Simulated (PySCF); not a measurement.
# piperidine (C5H11N): a tour of settings, part 3 of 3

PySCF 2.14.0. Atoms count from 0. Earlier steps stand in the parts before.

## Step 5: NMR shieldings: CAM-B3LYP/Sadlej pVTZ in acetonitrile

Job settings and geometry (Å):

```
{"job": {"kind": "nmr", "xc": "CAM-B3LYP", "basis": "Sadlej pVTZ", "solvent": "acetonitrile", "pop": true}, "charge": 0, "multiplicity": 1}
C      1.057832    -0.717110     0.418517
C     -0.081596    -1.346840    -0.381124
C     -1.380507    -0.573246    -0.124004
N     -1.266887     0.842397    -0.423957
C     -0.182697     1.453982     0.322626
C      1.169212     0.769886     0.085563
H      0.854364    -0.832154     1.486185
H      1.999586    -1.224998     0.198107
H     -0.209610    -2.393961    -0.101626
H      0.156731    -1.308808    -1.447986
H     -1.653885    -0.661093     0.932342
H     -2.196788    -0.985101    -0.722796
H     -1.092477     0.958779    -1.419164
H     -0.131477     2.510347     0.046835
H     -0.442472     1.390126     1.384104
H      1.455323     0.888836    -0.963448
H      1.938349     1.240988     0.699916
```

With the program's defaults for keys left out, this is: GIAO CAM-B3LYP/Sadlej pVTZ NMR shielding, non-relativistic, IEF-PCM acetonitrile.

Standard output:

```text
coarse grid: 13312 points
cycle   1  E = -251.7637325954  dE =  8.602e-01  |g| = 3.316e-01  |ddm| = 4.142e+01
cycle   2  E = -251.7754455275  dE = -1.171e-02  |g| = 2.845e-01  |ddm| = 5.092e+00
cycle   3  E = -251.7932914039  dE = -1.785e-02  |g| = 4.839e-02  |ddm| = 2.691e+00
cycle   4  E = -251.7937889967  dE = -4.976e-04  |g| = 1.563e-02  |ddm| = 3.595e-01
cycle   5  E = -251.7938422481  dE = -5.325e-05  |g| = 5.459e-03  |ddm| = 2.288e-01
cycle   6  E = -251.7938502265  dE = -7.978e-06  |g| = 8.864e-04  |ddm| = 4.958e-02
final grid: 126128 points
cycle   7  E = -251.8124719193  dE = -3.827e-05  |g| = 3.916e-03  |ddm| = 8.292e-01
cycle   8  E = -251.8124728001  dE = -8.808e-07  |g| = 3.712e-03  |ddm| = 1.487e-01
cycle   9  E = -251.8124762135  dE = -3.413e-06  |g| = 2.302e-04  |ddm| = 3.610e-02
cycle  10  E = -251.8124762288  dE = -1.531e-08  |g| = 1.071e-04  |ddm| = 4.046e-03
cycle  11  E = -251.8124762313  dE = -2.406e-09  |g| = 4.855e-05  |ddm| = 1.565e-03
cycle  12  E = -251.8124762318  dE = -5.153e-10  |g| = 5.024e-06  |ddm| = 2.963e-04
converged SCF energy = -251.8124762318

GIAO shielding tensors (ppm)
atom      isotropic    diamagn.    paramagn.     s11        s22        s33       span
  0 C      165.988     235.445     -69.457    155.723    168.075    174.166     18.443
  1 C      164.633     186.834     -22.200    149.647    169.349    174.904     25.257
  2 C      143.690     230.895     -87.205    128.912    135.350    166.807     37.895
  3 N      216.184     206.577       9.607    193.919    195.300    259.333     65.414
  4 C      143.682     230.889     -87.206    128.909    135.342    166.796     37.887
  5 C      164.640     186.810     -22.170    149.671    169.346    174.902     25.231
  6 H       30.398      44.197     -13.799     27.052     28.698     35.444      8.393
  7 H       29.806      24.386       5.421     25.162     27.891     36.366     11.204
  8 H       30.301       9.745      20.556     26.253     28.185     36.465     10.212
  9 H       30.538      36.285      -5.747     27.332     28.936     35.345      8.013
 10 H       29.115      39.266     -10.151     24.534     28.693     34.119      9.585
 11 H       28.597      25.503       3.094     23.390     28.077     34.324     10.934
 12 H       31.085      21.005      10.080     25.170     29.227     38.858     13.689
 13 H       28.595      25.521       3.074     23.388     28.076     34.323     10.935
 14 H       29.114      39.265     -10.151     24.529     28.693     34.119      9.591
 15 H       30.538      36.284      -5.746     27.330     28.938     35.347      8.016
 16 H       30.301       9.741      20.560     26.253     28.186     36.465     10.212
```

Wall time 56 s (1 thread of Intel Xeon Platinum 8375C at 2.90GHz, shared host); peak memory 1.2 GiB.

Key values: σ C2 143.7, C1 164.6, C0 166.0, N3 216.2, H10 28.86, H6 30.10 ppm (means over like atoms).

## Step 6: Ultraviolet spectrum: PBE0/cc-pVDZ

Job settings and geometry (Å):

```
{"job": {"kind": "uv", "xc": "PBE0", "basis": "cc-pVDZ", "nstates": 6, "ntriplets": 2, "tda": false, "scf": {"damp": 2.0, "max_cycle": 87}}, "charge": 0, "multiplicity": 1}
C      0.952049    -0.645399     0.376665
C     -0.073436    -1.212156    -0.343012
C     -1.242456    -0.515921    -0.111604
N     -1.140198     0.758157    -0.381561
C     -0.164427     1.308584     0.290363
C      1.052291     0.692897     0.077007
H      0.768928    -0.748939     1.337566
H      1.799627    -1.102498     0.178296
H     -0.188649    -2.154565    -0.091463
H      0.141058    -1.177927    -1.303187
H     -1.488496    -0.594984     0.839108
H     -1.977109    -0.886591    -0.650516
H     -0.983229     0.862901    -1.277248
H     -0.118329     2.259312     0.042152
H     -0.398225     1.251113     1.245694
H      1.309791     0.799952    -0.867103
H      1.744514     1.116889     0.629924
```

With the program's defaults for keys left out, this is: TDDFT PBE0/cc-pVDZ, vertical, gas phase, core orbitals frozen in the response.

Standard output:

```text
damping 2.00 in the first 6 cycles
final grid: 126128 points
cycle   1  E = -251.2743351005  dE =  2.857e+00  |g| = 6.275e-01  |ddm| = 8.704e+00
cycle   2  E = -250.5084536653  dE =  7.659e-01  |g| = 1.869e+00  |ddm| = 2.983e+00
cycle   3  E = -245.0071856127  dE =  5.501e+00  |g| = 4.954e+00  |ddm| = 1.111e+01
cycle   4  E = -211.8366712270  dE =  3.317e+01  |g| = 9.870e+00  |ddm| = 4.145e+01
cycle   5  E = -190.4929465190  dE =  2.134e+01  |g| = 1.003e+01  |ddm| = 4.754e+01
cycle   6  E = -187.0701199595  dE =  3.423e+00  |g| = 9.897e+00  |ddm| = 1.346e+02
cycle   7  E = -162.5524114519  dE =  2.452e+01  |g| = 1.397e+01  |ddm| = 1.220e+02
cycle   8  E = -230.4514713457  dE = -6.790e+01  |g| = 8.055e+00  |ddm| = 5.419e+01
cycle   9  E = -229.1757477070  dE =  1.276e+00  |g| = 7.937e+00  |ddm| = 3.503e+01
cycle  10  E = -250.8629149153  dE = -2.169e+01  |g| = 1.328e+00  |ddm| = 2.727e+01
cycle  11  E = -251.2072436305  dE = -3.443e-01  |g| = 8.252e-01  |ddm| = 4.201e+00
cycle  12  E = -251.3646138991  dE = -1.574e-01  |g| = 2.214e-01  |ddm| = 1.749e+00
cycle  13  E = -251.3749920789  dE = -1.038e-02  |g| = 5.592e-02  |ddm| = 4.290e-01
cycle  14  E = -251.3756229722  dE = -6.309e-04  |g| = 1.264e-02  |ddm| = 1.168e-01
cycle  15  E = -251.3756556087  dE = -3.264e-05  |g| = 3.968e-03  |ddm| = 2.649e-02
cycle  16  E = -251.3756589348  dE = -3.326e-06  |g| = 5.587e-04  |ddm| = 6.861e-03
cycle  17  E = -251.3756590060  dE = -7.110e-08  |g| = 9.808e-05  |ddm| = 1.186e-03
cycle  18  E = -251.3756590080  dE = -2.085e-09  |g| = 2.588e-05  |ddm| = 2.750e-04
cycle  19  E = -251.3756590082  dE = -1.512e-10  |g| = 4.934e-06  |ddm| = 5.924e-05
converged SCF energy = -251.3756590082

Static polarisability (au): isotropic 48.450, principal 45.546 47.913 51.891

Singlet excitations
state   eV       nm        f      main configurations
  1   6.3486    195.3   0.00902   H->L 0.97
  2   6.9633    178.1   0.02126   H->L+1 0.96
  3   7.5609    164.0   0.05198   H->L+2 0.99
  4   7.7081    160.8   0.00063   H->L+3 0.94
  5   8.5609    144.8   0.00162   H->L+4 0.96
  6   8.8429    140.2   0.00752   H->L+5 0.98

Triplet excitations (Tamm-Dancoff, eV): 6.1454 6.7802
```

Run time: 23 s. Hardware: 1 thread of Intel Xeon Platinum 8375C at 2.90GHz, shared host; peak memory 0.74 GiB.

All coordinates were scaled by 0.9, so these values belong to a distorted geometry and are kept out of the summary. Its HOMO lies at -5.57 eV, against -6.18 eV in step 3 (PBE0/def2-SVPD), a different level, so the two don't compare directly.

## Step 7: Side by side: NMR shifts

Isotropic shieldings (ppm) of some atoms, chosen among heavy atoms and hydrogens apart, means over like atoms, with basis size and wall time:

| run | C2 | C1 | C0 | H10 | H6 | H12 | N3 | functions | time |
| --- | --- | --- | --- | --- | --- | --- | --- | --- | --- |
| PBE0/pcSseg-1 | 134.8 | 153.7 | 157.5 | 28.85 | 30.04 | 31.77 | 206.9 | 157 | 25 s |
| CAM-B3LYP/Sadlej pVTZ in acetonitrile | 143.7 | 164.6 | 166.0 | 28.86 | 30.10 | 31.09 | 216.2 | 243 | 56 s |

## Step 8: What came out

This closing draws on all 3 parts.

```
                                                                  quantity                                            value
   13C shifts against TMS (PBE0/pcSseg-1, means over atoms taken as alike)                             52.1, 33.2, 29.5 ppm
    1H shifts against TMS (PBE0/pcSseg-1, means over atoms taken as alike)                      2.87, 1.68, 1.29, -0.05 ppm
                                    15N shifts against NH3 (PBE0/pcSseg-1)                                         60.8 ppm
potential on the surface of density 0.002 e/bohr³, 1st and 99th percentile                               -1.73 V and 1.12 V
                                           lowest singlet (PBE0/def2-SVPD)                      5.78 eV (214 nm), f = 0.007
                                  brightest single state of those computed                      state 3, 6.54 eV, f = 0.029
                                                            lowest triplet                                          5.60 eV
                         largest coupling of the table (PBE0/aug-pcSseg-1)  1J(C,H) C2–H10, 152.2 Hz (mean over like pairs)
                        range of the shielding of C1 (with its like atoms)                               153.7 to 164.6 ppm
                                             property runs in this session  5, of which 0 failed and 1 gave unsound results
```

What this shows: Single values in the summary come from the first sound run of each kind (PBE0/pcSseg-1; PBE0/def2-SVPD; PBE0/aug-pcSseg-1), which need not be the best level. The most deshielded carbon is C2, C4 (mean) (sp3 CH2 bonded to N), at 52.1 ppm: deshielded by the electronegative neighbour. H10, H11, H13, H14 (mean) (hydrogen on an sp3 CH2 bonded to N) lies farthest downfield among hydrogen, at 2.87 ppm; its carbon carries N, hence the downfield position. At PBE0/pcSseg-1: The widest tensor belongs to N3: span 74 ppm, with a paramagnetic part of -113 ppm. The lowest singlet, at 5.78 eV, is HOMO→LUMO 0.90 and is weak; of the 6 states computed, the strongest absorption comes from state 3 at 6.54 eV. The lowest triplet lies 0.18 eV below the lowest singlet (triplets in Tamm-Dancoff, singlets in full TDDFT). At PBE0/def2-SVPD, states above −ε(HOMO) (6.18 eV) lie where TDDFT describes them poorly and they hang on the basis; the brightest is among them. Of the pairs tabulated at PBE0/aug-pcSseg-1, C2–H10 (mean over like pairs) couples most strongly (152.2 Hz; Fermi contact 150.7 Hz). Couplings across rotatable bonds belong to this one conformer; where others are populated, the observed values are averages. Across the 2 runs the shielding of C1 (with its like atoms) moves most, between 153.7 (PBE0/pcSseg-1) and 164.6 ppm (CAM-B3LYP/Sadlej pVTZ in acetonitrile). Couplings from bases without tight functions are rough.
